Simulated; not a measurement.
Problem. Name a neutral molecule of C, S and H with LUMO energy (B3LYP/def2-TZVPP) between 0.10 and 0.40 eV and HOMO energy (PBE0/def2-TZVPP) between -7.05 and -6.75 eV (PBE0-D4/def2-TZVP geometry).

Solution. `C#CCCS` (0.18 eV, -6.84 eV). Other molecules can fit too; these were computed, each in one conformer that needn't be the lowest.

B3LYP here is the variant with VWN-RPA as its local correlation; programs differ in this.

Wall times of runs on this molecule (11 atoms): PBE0-D4/def2-TZVPP single point, 2.5 s; PBE0-D4/def2-TZVP vibrational analysis, 2.4 min. They ran on 4 threads (processor not recorded). The program was a development build.
